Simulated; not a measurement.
Molecule: Si2Cl6, charge 0, multiplicity 1. SMILES: Cl[Si](Cl)(Cl)[Si](Cl)(Cl)Cl
Coordinates optimised at B3LYP-D3(BJ)/def2-TZVP:
```
Si
Cl 1 2.0435
Cl 1 2.0435 2 109.66
Cl 1 2.0435 2 109.66 3 -120.47
Si 1 2.3283 2 109.28 3 119.77
Cl 5 2.0435 1 109.28 2 -180.00
Cl 5 2.0435 6 109.66 1 119.77
Cl 5 2.0435 6 109.66 7 120.47
```
Charge 0, spin multiplicity 1.


Quantity: enthalpy of formation at 298 K (from the atomisation energy, B3LYP-D3(BJ)/def2-TZVP harmonic zero-point and thermal terms from the program, and the atoms' enthalpies of formation in the G2/97 table, which holds older values for B and Si; no spin-orbit terms, and no core term in the frozen-core levels), in kcal/mol. Cores are frozen in the correlated levels unless marked. Open shells are spin-unrestricted. Spin-orbit coupling is left out. No relativistic terms. The coupled-cluster limit lacks core correlation, which all-electron functionals hold. Basis-set limits of correlation are two-point, X^-3; Hartree-Fock from the larger set.

```json
[
 {"level": "HF/6-31G", "program": "unnamed code", "enthalpy of formation at 298 K (kcal/mol)": "125.2"},
 {"level": "BLYP/def2-TZVPD", "program": "unnamed code", "enthalpy of formation at 298 K (kcal/mol)": "-190.3"},
 {"level": "PBE0/6-31G*", "program": "unnamed code", "enthalpy of formation at 298 K (kcal/mol)": "-206.1"},
 {"level": "r2SCANh/def2-TZVPD", "program": "unnamed code", "enthalpy of formation at 298 K (kcal/mol)": "-239.1"}
]
```

Estimate the value at CCSD(T)/CBS(cc-pV(T+d)Z,cc-pV(Q+d)Z) as computed with an electronic-structure code.

-243.0 kcal/mol, so r2SCANh/def2-TZVPD differs from it by 3.9 kcal/mol.
